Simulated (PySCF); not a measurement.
All values below come from PySCF with PBE-D3(BJ)/def2-TZVP // PBE0-D4/def2-SVP. All species are isolated molecules in the gas phase. 

Reference species (SMILES): `C(C)#N` (neutral, multiplicity 1).

* **HOMO–LUMO gap**: 7.80 eV
* **HOMO**: -8.07 eV

Changed species: `n1ccccc1` (free base pyridine; the reference has free base CH3CN).

**Question.** What does the change do to the HOMO–LUMO gap and HOMO?

**Answer.** the HOMO–LUMO gap drops by 3.74 eV, to 4.06 eV; the HOMO rises by 2.23 eV, to -5.84 eV.
